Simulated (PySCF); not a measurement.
## How the method moves the HOMO and LUMO of 2-methylaziridine

2-methylaziridine, C₃H₇N.
Geometry (PBE0-D3(BJ)/def2-SVP, Å), atoms numbered from 1 in this order:
```xyz
11
C3H7N angstrom
C      1.281    0.194   -0.183
C     -0.073   -0.423   -0.400
C     -1.302    0.294    0.003
N     -0.863   -0.891    0.727
H      1.270    0.877    0.682
H      1.602    0.772   -1.064
H      2.043   -0.579    0.005
H     -0.135   -1.084   -1.274
H     -2.228    0.183   -0.571
H     -1.179    1.280    0.470
H     -0.415   -0.623    1.604
```

Basis pcSseg-2 throughout (PySCF), one geometry. Geometry: PBE0-D3(BJ)/def2-SVP; no solvent, vibrations or thermal averaging.

Q: How do the orbital energies, the gap and the dipole change with the method?

A: 
```
   method                    kind  HOMO (eV)  LUMO (eV)  gap (eV)  μ (D)  SCF cycles
     BLYP                     GGA      -5.50      -0.03      5.47   1.73          14
     OPBE                     GGA      -5.61       0.07      5.68   1.67          15
    B97-D                     GGA      -5.62       0.12      5.74   1.71          14
      PBE                     GGA      -5.62      -0.02      5.60   1.72          14
      LDA                     LDA      -5.71      -0.11      5.60   1.80          13
     BP86                     GGA      -5.72       0.15      5.86   1.73          14
      KT2                     GGA      -5.74       0.04      5.78   1.67          14
      KT3                     GGA      -5.77      -0.18      5.59   1.64          14
    B97-2           global hybrid      -6.77       0.72      7.49   1.77          12
    B3LYP           global hybrid      -6.80       0.38      7.18   1.79          12
     PBE0           global hybrid      -7.03       0.69      7.72   1.79          12
 mPW1PW91           global hybrid      -7.06       0.66      7.72   1.79          12
BHandHLYP           global hybrid      -8.36       1.17      9.53   1.86          12
CAM-B3LYP  range-separated hybrid      -8.45       1.33      9.78   1.86          12
  wB97X-D  range-separated hybrid      -8.92       2.37     11.29   1.84          13
  LC-wPBE  range-separated hybrid      -9.82       2.45     12.28   1.89          13
       HF            Hartree–Fock     -10.41       2.73     13.13   1.92          10
```

The HOMO spans 4.90 eV, from BLYP down to HF, and the gap runs from 5.47 eV (BLYP) to 13.13 eV (HF). Over the methods BLYP (0 %), OPBE (0 %), B97-D (0 %), PBE (0 %), LDA (0 %), BP86 (0 %), KT2 (0 %), KT3 (0 %), B97-2 (21 %), B3LYP (20 %), PBE0 (25 %), mPW1PW91 (25 %), BHandHLYP (50 %), HF (100 %), a straight line through the gap against the share of exact exchange rises by 0.75 eV for each 10 % (correlation coefficient 0.998). The dipole ranges from 1.64 D (KT3) to 1.92 D (HF). This basis has no diffuse functions.

The vertical ΔSCF ionisation energy at CAM-B3LYP/def2-SVPD is 9.48 eV; −ε(HOMO) comes closest to it with LC-wPBE (9.82 eV).

Run times: 17 timed runs behind this (inputs of 11 atoms) took 11 to 35 s of wall time each (median 25 s), on one thread (processor not recorded). Among them: HF/pcSseg-2 NMR shielding, 11 s; mPW1PW91/pcSseg-2 NMR shielding, 19 s; TDDFT CAM-B3LYP/def2-SVPD, 22 s; B97-D/pcSseg-2 NMR shielding, 30 s; PBE/pcSseg-2 NMR shielding, 30 s; LC-wPBE/pcSseg-2 NMR shielding, 35 s. The times give a sense of scale, and aren't a controlled comparison.
